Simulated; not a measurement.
Born–Oppenheimer molecular dynamics of CH2O2 + CH3Cl (10 atoms, charge 0, multiplicity 1). It starts from a relaxed structure.

Method: RKS r2SCANh-D4/STO-3G.

```yaml
ensemble: NVE (velocity Verlet)
time_step: 0.5 fs
steps_asked: 554
starting_velocities_drawn_for: 100 K
seed: 737204
```

Frames 5 fs apart, positions in Å, forces in eV/Å.

Velocities at 115 fs (Å/ps):

```
C -0.97 1.02 1.18
Cl 0.52 -0.29 -0.03
H -10.03 -0.74 -0.11
H 2.38 3.76 -2.56
H 7.89 -2.20 -4.10
O -1.98 -1.38 0.70
C 0.18 1.14 3.69
O 1.18 -0.60 -3.82
H 1.07 13.45 -2.88
H 2.38 1.65 2.31
```

```xyz
10
Properties=species:S:1:pos:R:3:forces:R:3 time_fs=115 energy_less_start_eV=0.051 T=51
C 0.128 0.343 -1.888 -0.43 -0.42 -0.30
Cl -1.707 0.452 -1.750 0.15 -0.22 -0.08
H 0.405 -0.427 -2.630 -0.30 0.06 0.20
H 0.513 0.090 -0.878 0.19 0.13 0.07
H 0.437 1.317 -2.261 0.41 0.42 0.09
O -0.205 -0.334 2.874 0.08 -0.36 -0.07
C -0.125 -0.423 1.474 -0.19 0.34 0.35
O 0.937 -0.257 0.838 0.06 -0.17 -0.11
H 0.780 -0.277 3.143 0.01 0.20 0.01
H -1.157 -0.593 1.080 0.03 0.01 -0.16
10
Properties=species:S:1:pos:R:3:forces:R:3 time_fs=120 energy_less_start_eV=0.036 T=65
C 0.120 0.348 -1.886 0.24 0.52 -0.05
Cl -1.704 0.450 -1.750 -0.03 0.07 0.07
H 0.335 -0.436 -2.617 0.14 -0.20 -0.08
H 0.541 0.115 -0.877 -0.16 -0.08 -0.13
H 0.500 1.321 -2.262 -0.23 -0.34 0.16
O -0.213 -0.342 2.878 0.42 -0.06 0.16
C -0.122 -0.414 1.490 0.41 0.22 -1.21
O 0.940 -0.261 0.821 -0.80 -0.15 0.90
H 0.768 -0.193 3.134 -0.04 0.05 0.18
H -1.148 -0.585 1.074 0.04 -0.02 -0.01
10
Properties=species:S:1:pos:R:3:forces:R:3 time_fs=125 energy_less_start_eV=0.058 T=44
C 0.115 0.356 -1.886 0.13 -0.75 -0.15
Cl -1.701 0.449 -1.750 -0.22 0.30 0.14
H 0.291 -0.464 -2.601 0.33 0.25 0.09
H 0.541 0.121 -0.890 -0.14 -0.19 0.18
H 0.532 1.297 -2.246 -0.15 0.37 -0.33
O -0.214 -0.352 2.884 0.43 0.22 -0.09
C -0.114 -0.401 1.487 -0.31 -0.12 -0.42
O 0.934 -0.267 0.816 0.13 0.13 0.49
H 0.742 -0.097 3.161 -0.11 -0.16 0.03
H -1.133 -0.582 1.064 -0.10 -0.05 0.06
10
Properties=species:S:1:pos:R:3:forces:R:3 time_fs=130 energy_less_start_eV=0.072 T=31
C 0.115 0.356 -1.889 0.31 -0.14 0.06
Cl -1.700 0.449 -1.749 -0.33 0.21 0.02
H 0.320 -0.461 -2.586 0.18 -0.04 -0.24
H 0.509 0.095 -0.879 0.06 0.22 -0.10
H 0.515 1.311 -2.277 -0.22 -0.25 0.18
O -0.210 -0.359 2.888 -0.18 0.24 -0.54
C -0.112 -0.390 1.476 -1.01 -0.39 0.96
O 0.930 -0.272 0.818 0.97 0.34 -0.24
H 0.707 -0.035 3.198 0.26 -0.17 -0.14
H -1.135 -0.589 1.067 -0.03 -0.01 0.04
10
Properties=species:S:1:pos:R:3:forces:R:3 time_fs=135 energy_less_start_eV=0.067 T=35
C 0.118 0.349 -1.892 -0.04 -0.41 -0.25
Cl -1.701 0.451 -1.748 -0.23 -0.06 -0.10
H 0.384 -0.450 -2.604 -0.21 0.07 0.10
H 0.495 0.108 -0.877 0.29 0.14 0.07
H 0.463 1.308 -2.286 0.20 0.25 0.13
O -0.207 -0.362 2.886 -0.06 0.37 -0.16
C -0.126 -0.386 1.479 0.50 -0.33 0.11
O 0.937 -0.272 0.818 -0.45 0.24 0.43
H 0.710 -0.020 3.197 0.00 -0.29 -0.30
H -1.148 -0.599 1.077 0.00 0.03 -0.02
10
Properties=species:S:1:pos:R:3:forces:R:3 time_fs=140 energy_less_start_eV=0.058 T=44
C 0.123 0.338 -1.897 0.13 0.77 0.28
Cl -1.703 0.452 -1.747 0.02 -0.25 -0.07
H 0.409 -0.438 -2.617 -0.21 -0.16 -0.02
H 0.533 0.150 -0.875 -0.08 -0.23 -0.20
H 0.443 1.328 -2.261 0.12 -0.20 -0.02
O -0.206 -0.360 2.880 -0.02 0.29 0.04
C -0.132 -0.390 1.485 0.66 -0.33 -0.74
O 0.938 -0.268 0.824 -0.90 0.18 0.71
H 0.735 -0.064 3.142 0.19 -0.15 0.09
H -1.157 -0.602 1.083 0.09 0.06 -0.06
10
Properties=species:S:1:pos:R:3:forces:R:3 time_fs=145 energy_less_start_eV=0.037 T=64
C 0.128 0.339 -1.899 -0.17 0.38 -0.03
Cl -1.705 0.452 -1.747 0.28 -0.19 0.02
H 0.385 -0.447 -2.625 -0.11 0.08 0.04
H 0.562 0.141 -0.898 -0.16 -0.31 0.18
H 0.457 1.325 -2.245 0.13 0.00 -0.24
O -0.203 -0.353 2.875 0.51 0.16 0.07
C -0.128 -0.399 1.479 -0.71 -0.23 0.03
O 0.929 -0.261 0.839 0.53 0.18 -0.20
H 0.779 -0.149 3.099 -0.22 -0.08 0.24
H -1.151 -0.591 1.075 -0.08 0.02 -0.11
10
Properties=species:S:1:pos:R:3:forces:R:3 time_fs=150 energy_less_start_eV=0.032 T=69
C 0.132 0.347 -1.901 -0.25 -0.33 0.05
Cl -1.705 0.450 -1.747 0.31 0.04 0.04
H 0.335 -0.449 -2.631 0.06 0.06 -0.05
H 0.551 0.074 -0.900 -0.13 0.23 -0.11
H 0.497 1.314 -2.274 0.00 -0.01 0.10
O -0.196 -0.344 2.871 -0.16 -0.27 0.10
C -0.136 -0.413 1.473 -0.59 0.18 0.36
O 0.926 -0.252 0.852 0.79 -0.02 -0.64
H 0.795 -0.249 3.109 0.00 0.13 0.05
H -1.156 -0.575 1.045 -0.03 0.00 0.09
10
Properties=species:S:1:pos:R:3:forces:R:3 time_fs=155 energy_less_start_eV=0.081 T=21
C 0.129 0.349 -1.902 -0.36 -0.45 -0.34
Cl -1.704 0.449 -1.746 0.17 0.24 0.02
H 0.301 -0.438 -2.647 0.21 -0.06 -0.02
H 0.519 0.048 -0.907 0.20 0.24 0.14
H 0.535 1.300 -2.283 -0.19 0.02 0.28
O -0.190 -0.340 2.869 -0.63 -0.50 0.32
C -0.152 -0.423 1.472 1.18 0.70 -0.19
O 0.932 -0.243 0.856 -0.61 -0.39 -0.15
H 0.799 -0.321 3.127 0.02 0.22 -0.22
H -1.172 -0.560 1.035 0.00 -0.02 0.17
10
Properties=species:S:1:pos:R:3:forces:R:3 time_fs=160 energy_less_start_eV=0.065 T=38
C 0.121 0.343 -1.909 0.07 -0.42 0.19
Cl -1.701 0.450 -1.746 -0.03 0.20 -0.01
H 0.312 -0.436 -2.663 0.16 0.05 0.15
H 0.521 0.075 -0.900 0.01 -0.06 -0.19
H 0.534 1.301 -2.241 -0.19 0.20 -0.09
O -0.192 -0.342 2.871 -0.18 -0.53 0.09
C -0.149 -0.420 1.470 0.52 0.67 0.21
O 0.932 -0.240 0.858 -0.39 -0.36 -0.30
H 0.806 -0.341 3.103 -0.10 0.26 -0.01
H -1.183 -0.549 1.060 0.13 -0.02 -0.03
10
Properties=species:S:1:pos:R:3:forces:R:3 time_fs=165 energy_less_start_eV=0.048 T=54
C 0.114 0.331 -1.912 0.37 0.63 0.20
Cl -1.698 0.451 -1.745 -0.20 -0.07 -0.03
H 0.360 -0.431 -2.660 -0.03 -0.05 -0.12
H 0.533 0.086 -0.916 -0.03 -0.25 0.14
H 0.485 1.327 -2.211 -0.10 -0.28 -0.18
O -0.198 -0.352 2.874 0.14 -0.33 -0.14
C -0.137 -0.405 1.472 -0.79 0.26 0.63
O 0.927 -0.242 0.854 0.63 -0.08 -0.62
H 0.802 -0.301 3.081 0.05 0.19 0.33
H -1.171 -0.543 1.077 -0.02 -0.02 -0.21
10
Properties=species:S:1:pos:R:3:forces:R:3 time_fs=170 energy_less_start_eV=0.035 T=66
C 0.113 0.326 -1.912 0.34 -0.20 0.17
Cl -1.697 0.452 -1.745 -0.34 -0.28 -0.03
H 0.396 -0.425 -2.670 -0.34 0.13 0.05
H 0.534 0.052 -0.915 -0.09 0.13 -0.05
H 0.427 1.321 -2.225 0.41 0.21 -0.10
O -0.201 -0.367 2.876 0.28 0.03 0.30
C -0.136 -0.383 1.483 -0.04 -0.05 -0.46
O 0.929 -0.245 0.842 0.04 0.03 0.00
H 0.788 -0.220 3.121 -0.26 -0.04 0.03
H -1.159 -0.538 1.055 0.00 0.04 0.10
```

Of the whole run (277 fs, mean temperature of the second half 51 K): The conserved energy stayed within 0.029 meV per atom of its start (net change 0.015 meV per atom), so the integration is sound. Over the second half the temperature averaged 0.51 of the 100 K drawn at the start: a run that starts near a minimum puts about half its kinetic energy into the potential. A run of 0.28 ps of so small a system gives no equilibrium averages. Limits of this set-up: minimal basis.

Time of the run: 26 min on 1 thread of Arm Neoverse V1 (shared host), peak memory 0.12 GiB.
